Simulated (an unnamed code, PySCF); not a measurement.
The same groups moved round the core (propene methyl). Gas-phase values, no solvent. One relaxed conformer stands for each flexible species; it need not be the lowest. Strings in code marks are SMILES.

Quantity: vertical ionisation energy (energy after one electron is removed minus that of the parent at the parent's geometry), in eV.

Level 1: M06-2X/def2-TZVP // PBE0-D3(BJ)/def2-TZVP (PySCF)
Level 2: PBE-D3(BJ)/def2-TZVP // PBE0-D3(BJ)/def2-TZVP (PySCF)
Level 3: minus the HOMO energy of HF/3-21G // PBE0-D3(BJ)/def2-TZVP (PySCF)
Level 4: HF/cc-pVTZ // PBE0-D3(BJ)/def2-TZVP (unnamed code)

```json
[
 {"species": "`C=CCC` (C–C–C–C torsion 120°)", "level 1": "9.71", "level 2": "9.58", "level 3": "9.74", "level 4": "8.28"},
 {"species": "`C=C(C)C`", "level 1": "9.33", "level 2": "9.20", "level 3": "9.37", "level 4": "7.91"},
 {"species": "`C/C=C/C`", "level 1": "9.21", "level 2": "9.02", "level 3": "9.27", "level 4": "7.85"}
]
```
